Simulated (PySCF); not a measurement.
**One shape, several levels: C5H10 (3-methyl-1-butene)**

Aim: a comparison of 6 runs (BLYP/def2-SVP, PBE/def2-SVP, SVWN5/def2-SVP, TPSS/def2-SVP, revPBE/def2-SVP, CCSD(T)/def2-SVP) of C5H10 (3-methyl-1-butene). Input form: a Python script.

The results are computed with PySCF 2.14.0.

## Step 1: The molecule

C5H10: 15 atoms, total charge 0, spin state singlet. SMILES: `C=CC(C)C`. Geometry: relaxed at PBE0-D4/def2-TZVP. This is one conformer, not always the lowest.

Bond lengths: C1–C2 1.326 Å, C2–C3 1.499 Å, C3–C4 1.528 Å, C3–C5 1.518 Å, C1–H6 1.084 Å, C1–H7 1.084 Å, C2–H8 1.089 Å, C3–H9 1.100 Å, C4–H10 1.093 Å, C4–H11 1.093 Å, C4–H12 1.094 Å, C5–H13 1.092 Å, C5–H14 1.094 Å, C5–H15 1.092 Å. Some angles: C1–C2–C3 127.0°, C2–C3–C4 109.9°, C2–C3–C5 113.9°, C4–C3–C5 111.1°, C1–C2–H8 118.4°, C3–C2–H8 114.6°, C2–C1–H6 121.1°, C2–C1–H7 122.2°, C2–C3–H9 106.5°, C4–C3–H9 107.0°.

## Step 2: The energy at BLYP/def2-SVP (run 1)

The input, input.py:

```python
from pyscf import gto, dft

mol = gto.M(
    atom=[
    ('C', (-1.650600, 0.611500, 1.131300)),
    ('C', (-0.550400, -0.127700, 1.102700)),
    ('C', (0.571800, -0.035700, 0.113600)),
    ('C', (0.789600, -1.393500, -0.552500)),
    ('C', (0.391400, 1.059600, -0.922200)),
    ('H', (-2.409300, 0.455700, 1.889300)),
    ('H', (-1.838800, 1.396700, 0.407500)),
    ('H', (-0.426900, -0.902500, 1.858500)),
    ('H', (1.480200, 0.189200, 0.691400)),
    ('H', (0.944200, -2.181400, 0.188800)),
    ('H', (1.663700, -1.370700, -1.208000)),
    ('H', (-0.080500, -1.667700, -1.155400)),
    ('H', (0.280400, 2.041400, -0.456600)),
    ('H', (-0.494200, 0.875200, -1.537200)),
    ('H', (1.255500, 1.099700, -1.589100)),
],
    charge=0,
    verbose=3,
    basis='def2-svp',
    max_memory=1860,
)

mf = dft.RKS(mol, xc='blyp')
mf.conv_tol = 1e-10
mf.grids.level = 5
mf.kernel()
if not mf.converged:
    mf = mf.newton().run(mf.mo_coeff, mf.mo_occ)

energy = mf.e_tot
print('E(%s) = %.9f' % ('BLYP', energy))
```

Started as:

```sh
$ OMP_NUM_THREADS=1 python input.py
```

The program printed:

```text
converged SCF energy = -196.254077611079
E(BLYP) = -196.254077611
```

Run time: 41 s. Hardware: 1 thread of Intel Xeon at 2.70GHz, shared host; peak memory 0.68 GiB.

## Step 3: A single-point energy at PBE/def2-SVP (run 2)

The input, job.py:

```python
from pyscf import gto, dft

molecule = gto.Mole()
molecule.atom = '''
C   -1.650600   0.611500   1.131300
C   -0.550400  -0.127700   1.102700
C    0.571800  -0.035700   0.113600
C    0.789600  -1.393500  -0.552500
C    0.391400   1.059600  -0.922200
H   -2.409300   0.455700   1.889300
H   -1.838800   1.396700   0.407500
H   -0.426900  -0.902500   1.858500
H    1.480200   0.189200   0.691400
H    0.944200  -2.181400   0.188800
H    1.663700  -1.370700  -1.208000
H   -0.080500  -1.667700  -1.155400
H    0.280400   2.041400  -0.456600
H   -0.494200   0.875200  -1.537200
H    1.255500   1.099700  -1.589100
'''
molecule.charge = 0
molecule.verbose = 4
molecule.max_memory = 1860
molecule.basis = 'def2-svp'
molecule.build()

mf = dft.RKS(molecule, xc='pbe')
mf.grids.level = 5
mf.conv_tol = 1e-10
mf.kernel()
if not mf.converged:
    mf = mf.newton().run(mf.mo_coeff, mf.mo_occ)

energy = mf.e_tot
print('E(%s) = %.9f' % ('PBE', energy))
```

Started as:

```sh
$ OMP_NUM_THREADS=1 python job.py
```

The program printed:

```text
PySCF version 2.14.0

[... 88 lines left out ...]
converged SCF energy = -196.100771780017
E(PBE) = -196.100771780
```

It took 44 s on 1 thread of Intel Xeon at 2.70GHz, shared host; peak memory 0.68 GiB.

Run 3 isn't shown in full; the table further down has it.

## Step 4: A single-point energy at TPSS/def2-SVP (run 4)

The input, job.py:

```python
from pyscf import gto, dft

mol = gto.M(
    atom=[
    ('C', (-1.650600, 0.611500, 1.131300)),
    ('C', (-0.550400, -0.127700, 1.102700)),
    ('C', (0.571800, -0.035700, 0.113600)),
    ('C', (0.789600, -1.393500, -0.552500)),
    ('C', (0.391400, 1.059600, -0.922200)),
    ('H', (-2.409300, 0.455700, 1.889300)),
    ('H', (-1.838800, 1.396700, 0.407500)),
    ('H', (-0.426900, -0.902500, 1.858500)),
    ('H', (1.480200, 0.189200, 0.691400)),
    ('H', (0.944200, -2.181400, 0.188800)),
    ('H', (1.663700, -1.370700, -1.208000)),
    ('H', (-0.080500, -1.667700, -1.155400)),
    ('H', (0.280400, 2.041400, -0.456600)),
    ('H', (-0.494200, 0.875200, -1.537200)),
    ('H', (1.255500, 1.099700, -1.589100)),
],
    verbose=4,
    charge=0,
    max_memory=1860,
    basis='def2-svp',
)

mf = dft.RKS(mol)
mf.xc = 'tpss'
mf.conv_tol = 1e-10
mf.grids.level = 5
mf.kernel()
if not mf.converged:
    mf = mf.newton().run(mf.mo_coeff, mf.mo_occ)

energy = mf.e_tot
print('E(%s) = %.9f' % ('TPSS', energy))
```

Started as:

```sh
$ OMP_NUM_THREADS=1 python job.py
```

The program printed:

```text
PySCF version 2.14.0

[... 84 lines left out ...]
converged SCF energy = -196.426905827724
E(TPSS) = -196.426905828
```

Wall time 77 s (1 thread of Intel Xeon at 2.70GHz, shared host); peak memory 0.73 GiB.

Run 5 isn't shown in full; the table further down has it.

## Step 5: The energy at CCSD(T)/def2-SVP (run 6)

The input, calc.py:

```python
from pyscf import gto, cc

mol = gto.M(
    atom='''
C     -3.119182     1.155568     2.137847
C     -1.040105    -0.241318     2.083801
C      1.080545    -0.067463     0.214673
C      1.492128    -2.633333    -1.044074
C      0.739639     2.002354    -1.742705
H     -4.552917     0.861148     3.570260
H     -3.474828     2.639380     0.770063
H     -0.806724    -1.705478     3.512056
H      2.797173     0.357536     1.306557
H      1.784279    -4.122249     0.356780
H      3.143937    -2.590248    -2.282789
H     -0.152123    -3.151496    -2.183390
H      0.529879     3.857687    -0.862849
H     -0.933903     1.653888    -2.904887
H      2.372551     2.078132    -3.002964
''',
    max_memory=1860,
    charge=0,
    basis='def2-svp',
    unit='bohr',
    verbose=3,
)

calc0 = mol.RHF()
calc0.conv_tol = 1e-10
calc0.kernel()
if not calc0.converged:
    calc0 = calc0.newton().run(calc0.mo_coeff, calc0.mo_occ)

mycc = cc.CCSD(calc0, frozen=5)
mycc.kernel()
e_t = mycc.ccsd_t()
energy = mycc.e_tot + e_t
print('E = %.10f Eh' % energy)
```

Started as:

```sh
$ OMP_NUM_THREADS=1 python calc.py
```

The program printed:

```text
converged SCF energy = -195.002483985795
E(CCSD) = -195.7743111670303  E_corr = -0.7718271812358007
CCSD(T) correction = -0.0248943382775133
E = -195.7992055053 Eh
```

Wall time 2.4 min (1 thread of Intel Xeon at 2.70GHz, shared host); peak memory 1.8 GiB.

## Step 6: The series

```
run             level  integration grid  frozen core orbitals  energy (Eh)  dipole moment (D) of the reference  HOMO energy (eV)  LUMO energy (eV)  wall time
  1     BLYP/def2-SVP                 5                     –  -196.254078                                0.42             -5.94             -0.21       41 s
  2      PBE/def2-SVP                 5                     –  -196.100772                                0.44             -6.13             -0.38       44 s
  3    SVWN5/def2-SVP                 5                     –  -194.513513                                0.46             -6.28             -0.58       25 s
  4     TPSS/def2-SVP                 5                     –  -196.426906                                0.41             -6.15             -0.17       77 s
  5   revPBE/def2-SVP                 5                     –  -196.323359                                0.44             -6.08             -0.30       42 s
  6  CCSD(T)/def2-SVP                 –                     5  -195.799206                                0.37             -9.80              4.50    2.4 min
```

## Step 7: What came out

| quantity | value |
| --- | --- |
| run 6: total energy | -195.79921 Eh |
| run 6: dipole moment (Hartree–Fock density) | 0.37 D |
| run 6: HOMO energy (Hartree–Fock orbitals) | -9.80 eV |
| run 6: LUMO energy (Hartree–Fock orbitals) | 4.50 eV |
| run 6: HOMO–LUMO gap (Hartree–Fock orbitals) | 14.30 eV |
| run 6: correlation energy (5 core orbitals frozen) | -796.7 mEh |
| run 6: (T) correction | -24.89 mEh |
| run 6: T1 diagnostic | 0.008 |

Among the runs that give it from their own density at one geometry, the dipole moment runs from 0.41 D (TPSS/def2-SVP) to 0.46 D (SVWN5/def2-SVP). Among the like runs compared (one geometry, species and surroundings), the HOMO–LUMO gap runs from 5.70 eV (SVWN5/def2-SVP) to 5.98 eV (TPSS/def2-SVP). Totals of different functionals can't be ranked against each other. All runs together took 6.2 min, the longest 2.4 min.
